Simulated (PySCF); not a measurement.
**SiS (SMILES [Si-]#[S+]): PBE/STO-6G**

What is the energy change on altering one bond length of SiS at PBE/STO-6G? Input form: a Python script.

The calculation is run with PySCF 2.14.0.

29 further runs of the same task are left out: 15 that didn't finish, 14 set aside as unsound or not needed.

## (1) The molecule

The species is SiS (2 atoms), meant as a singlet with charge 0. SMILES: `[Si-]#[S+]`. The bond length is the measured one.

Bond lengths: Si1–S2 1.929 Å.

## (2) A single-point energy at PBE/STO-6G

input.py

```python
# silylene, thioxo-
from pyscf import gto, dft

mol = gto.M(
    atom=[
    ('Si', (0.000000, 0.000000, 0.000000)),
    ('S', (0.000000, 0.000000, 1.929321)),
],
    verbose=3,
    max_memory=1860,
    basis='sto-6g',
)

mf = dft.RKS(mol)
mf.xc = 'pbe'
mf.conv_tol = 1e-10
mf.grids.level = 5
mf.kernel()
if not mf.converged:
    mf = mf.newton().run(mf.mo_coeff, mf.mo_occ)

energy = mf.e_tot
print('Final energy', energy)
```

On the command line:

```
$ OMP_NUM_THREADS=1 python input.py
```

What it wrote:

```text
converged SCF energy = -684.864353971711
Final energy -684.8643539717115
```

It took 2.2 s on 1 thread of Intel Xeon Platinum 8488C (Sapphire Rapids), shared host; peak memory 0.17 GiB.

## (3) The distorted shape

run.py

```python
from pyscf import gto, dft

mol = gto.M(
    atom='Si 0.000000 0.000000 -0.964679; S 0.000000 0.000000 1.929321',
    basis='sto-6g',
    max_memory=1860,
    verbose=3,
)

mf = dft.RKS(mol, xc='pbe')
mf.grids.level = 5
mf.conv_tol = 1e-10
mf.kernel()
if not mf.converged:
    mf = mf.newton().run(mf.mo_coeff, mf.mo_occ)

energy = mf.e_tot
print(f'total energy: {energy:.8f} hartree')
```

On the command line:

```
$ OMP_NUM_THREADS=1 python run.py
```

What it wrote:

```text
converged SCF energy = -684.650406411245
total energy: -684.65040641 hartree
```

Wall time 4.2 s (1 thread of Intel Xeon Platinum 8488C (Sapphire Rapids), shared host); peak memory 0.17 GiB.

## (4) Summary of results

At PBE/STO-6G:

| quantity | value |
| --- | --- |
| first shape: total energy | -684.86435 Eh |
| first shape: dipole moment | 0.95 D |
| first shape: HOMO energy | -2.74 eV |
| first shape: LUMO energy | 1.78 eV |
| first shape: HOMO–LUMO gap | 4.52 eV |
| distorted shape: total energy | -684.65041 Eh |
| distorted shape: dipole moment | 2.79 D |
| distorted shape: HOMO energy | -0.48 eV |
| distorted shape: LUMO energy | 0.37 eV |
| distorted shape: HOMO–LUMO gap | 0.85 eV |
| energy change with the Si1–S2 bond stretched from 1.929 to 2.894 Å | 5.822 eV |

With the Si1–S2 bond stretched from 1.929 to 2.894 Å the energy rises by 5.82 eV (134 kcal/mol). The first shape isn't relaxed at this level, so the change isn't measured from a minimum. A restricted reference can't describe the breaking bond well at this length. The minimal basis adds a large error of its own.
